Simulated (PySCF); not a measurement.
An unknown shows these calculated signals:

1H NMR (400 MHz, computed): δ 4.97 (m, 2H), 2.45 (m, 2H), 2.34 (s, 3H).

13C{1H} NMR (computed): δ 213.4 (C), 87.2 (CH2), 48.6 (CH2), 36.1 (CH3).

PySCF 2.14.0 with density-fitted response routines calculation with GIAO PBE0/pcSseg-1 shieldings and structure optimised with GFN2-xTB; one computed conformer, isolated molecule, rapidly exchanging positions averaged, non-relativistic Hamiltonian.

Referencing at the same level of theory: 1H and 13C vs TMS.

Problem. Which of these does the molecule contain: a ketone, a heteroaromatic ring, a nitrile, a C≡C triple bond?

Solution. 
- A ketone: yes (δC 213.4).
- A heteroaromatic ring: no.
- A nitrile: no.
- A C≡C triple bond: no.

The data belong to SMILES CC(=O)CCF, C$_{4}$H$_{7}$FO; they needn't prove each group on their own.

Carbon signals by region: 1 in the far downfield region (above 160 ppm), 1 at 50–100 ppm, 2 below 50 ppm. Above 160 ppm: 213.4, ketone carbonyl carbon.

Splittings by 19F in the carbon and heteronuclear signals aren't shown, as no couplings were computed. Shifts are as computed. Against solution values, carbons near 30 ppm lie about +3 ppm off and those near 130 ppm about +5 ppm. Of 1211 compounds with measured shifts, 218 miss one by over three times the rms of a fit or turn the order of signals round; such compounds aren't used in these exercises. No couplings were computed; multiplicities are counted from neighbouring protons, with m where these are inequivalent, close in shift, in a saturated or five-membered ring or joined by F or P, and br s for small geminal =CH2 splittings.

Cost: a run of the PBE0/pcSseg-1 NMR shielding calculation behind this (13 atoms in its input) took 15 s of wall time on one thread of Arm Neoverse V2, with a peak memory of 0.65 GiB. The host was shared with other jobs.
